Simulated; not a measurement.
Rock-salt SrSe

The numbers are results of PBEsol (PAW), not measurements.

Numerical settings: plane-wave cutoff 500 eV, 6×6×1 k mesh (along the axes of the cell as run), gaussian smearing 0.02 eV, scalar-relativistic PAW data made under PBE.

Cell: relaxed at this level.

```
Item                                 Result
--------------------------------  ---------
surface energy of the (110) face  0.80 J/m²
ionisation potential of the slab    4.16 eV
```

The slab of 16 atoms is relaxed and unreconstructed.

Computed values are for the static lattice.

The program is an electronic-structure code.
